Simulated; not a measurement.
C3H6Cl (SMILES [CH2-]CCCl), charge -1, singlet, at the geometry of the source list (a gas-phase anion, which may not be bound at this level); CCSD/def2-SVP run with an electronic-structure code.

The program was given this input:
Input:
```yaml
crystal:
  periodic: [false, false, false]
  atoms:
    - {symbol: C, position_ang: [0.04979000, -0.68414400, 0.00000000]}
    - {symbol: C, position_ang: [1.52274800, -0.28696800, 0.00000000]}
    - {symbol: C, position_ang: [-0.84283900, 0.54112100, 0.00000000]}
    - {symbol: H, position_ang: [-0.17910800, -1.29391700, 0.87920100]}
    - {symbol: H, position_ang: [-0.17910800, -1.29391700, -0.87920100]}
    - {symbol: Cl, position_ang: [-2.57564900, 0.09794300, 0.00000000]}
    - {symbol: H, position_ang: [1.77204300, 0.30590400, -0.88473000]}
    - {symbol: H, position_ang: [1.77204300, 0.30590400, 0.88473000]}
    - {symbol: H, position_ang: [-0.66995800, 1.15403600, 0.88646000]}
    - {symbol: H, position_ang: [-0.66995800, 1.15403600, -0.88646000]}
basis:
  gaussian:
    orbitals: def2-SVP
total_charge: -1
magnetization: {spin_polarized: false}
correlation: {method: ccsd}
scf: {lower_state_search: off}
```

### Question
What does the program print? Leave out banner, timings and long lists.

### Answer

```
Functional definition: HF
these checks for a lower state are left out or cut short: stability, starts, cluster_reference, orbital_swaps, neighbouring_geometries, increment
913 factors; integrals over basis functions are off by at most 1.4e-3 eV
mean field evaluation 1: about -15677.9329 eV, gradient 3.1e1 eV
mean field evaluation 2: about -15677.9376 eV, gradient 3.1e1 eV
mean field evaluation 4: about -15680.7647 eV, gradient 3.5e0 eV
mean field evaluation 8: about -15680.8150 eV, gradient 2.1e-3 eV
mean field -15680.81497392 eV, -576.2593214533 hartree, gradient 2.9e-6 eV, S^2 0.000000; 0 other end points of the search recorded, 0 dependent functions left out
8 core orbitals not correlated
reference -15680.81497392 eV, -576.2593214533 hartree; 13, 13 occupied and 69, 69 virtual orbitals, 913 factors
second order -15.61021376 eV of doubles, -0.00000000 eV of singles
cycle   1  -16.49153029 eV  change   -8.8e-1 eV  update   8.8e-2
cycle   2  -16.86828987 eV  change   -3.8e-1 eV  update   2.7e-2
cycle   3  -16.96620646 eV  change   -9.8e-2 eV  update   1.9e-2
cycle   4  -16.97401744 eV  change   -7.8e-3 eV  update   6.8e-3
cycle   5  -16.97114749 eV  change    2.9e-3 eV  update   4.5e-3
cycle   6  -16.97112382 eV  change    2.4e-5 eV  update   2.0e-3
cycle   7  -16.97057030 eV  change    5.5e-4 eV  update   5.8e-4
cycle   8  -16.97057517 eV  change   -4.9e-6 eV  update   2.3e-4
cycle   9  -16.97061195 eV  change   -3.7e-5 eV  update   1.0e-4
cycle  10  -16.97058146 eV  change    3.0e-5 eV  update   4.5e-5
cycle  11  -16.97059945 eV  change   -1.8e-5 eV  update   1.9e-5
Total energy: -15697.78557337 eV, -576.8829794800 hartree
Checks for a lower state left out: stability, starts, cluster_reference, orbital_swaps, neighbouring_geometries, increment
```
